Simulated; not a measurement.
# What each rung costs, and what it gives

The pair of HCN (SMILES C#N, atoms 1–3) and OCS (SMILES O=C=S, atoms 4–6), both closed shells, in one local arrangement (a lower one may exist), relaxed at PBE0-D4/def2-TZVP:

| atom | x (Å) | y (Å) | z (Å) |
| --- | --- | --- | --- |
| C1 | -0.0874 | -0.0134 | -2.2137 |
| N2 | -0.0121 | 0.0896 | -1.0756 |
| H3 | -0.1580 | -0.1094 | -3.2758 |
| O4 | -0.7447 | 0.9860 | 2.0621 |
| C5 | -0.0010 | 0.1133 | 2.1677 |
| S6 | 1.0032 | -1.0662 | 2.3352 |

Interaction energies are counterpoise-corrected; the time is that of the whole pair.

Basis: as named in each row; cores frozen in the correlated methods. B3LYP uses VWN-RPA correlation. Extrapolation: Hartree–Fock as exp(−7.88 √X), correlation as X^−2.97.

Times are rough, for one single point on 4 threads of a shared host (Intel Xeon Platinum 8259CL).

The estimate by CCSD(T) at an estimated basis limit (MP2 extrapolated from triple and quadruple zeta, plus CCSD(T) − MP2 in triple zeta) is -0.056 eV.

```tsv
method	basis	time (s)	interaction energy (eV)	method less estimate
HF	STO-3G	under 1	-0.033	0.022
PBE-D4	STO-3G	under 1	-0.047	0.009
SPW92	def2-SVP	under 1	-0.064	-0.008
PBE-D4	def2-SVP	under 1	-0.052	0.004
B3LYP-D4	6-31G	under 1	-0.082	-0.026
PBE0-D4	def2-SVP	under 1	-0.056	0.000
PBE-D4	def2-TZVPPD	2	-0.059	-0.003
revPBE-D4	def2-TZVPPD	2	-0.051	0.005
BLYP-D4	def2-TZVPPD	2	-0.050	0.006
CCSD(T)	def2-SVP	2	-0.025	0.031
PBE0-D4	def2-TZVPPD	2	-0.056	-0.001
B3LYP-D4	def2-TZVPPD	2	-0.056	0.000
HSE06-D4	def2-TZVPPD	2	-0.056	0.000
wB97M-V	def2-SVP	3	-0.055	0.001
r2SCAN-D4	def2-TZVPPD	3	-0.049	0.007
B2PLYP	def2-TZVPPD	5	-0.029	0.027
B97M-V	def2-TZVPPD	5	-0.053	0.003
wB97M-V	def2-TZVPPD	6	-0.055	0.001
wB97X-V	def2-TZVPPD	6	-0.058	-0.002
MP2	def2-QZVPPD	13	-0.063	-0.007
CCSD(T)	def2-TZVPPD	50	-0.050	0.006
```

The T1 diagnostic stays at or below 0.020.
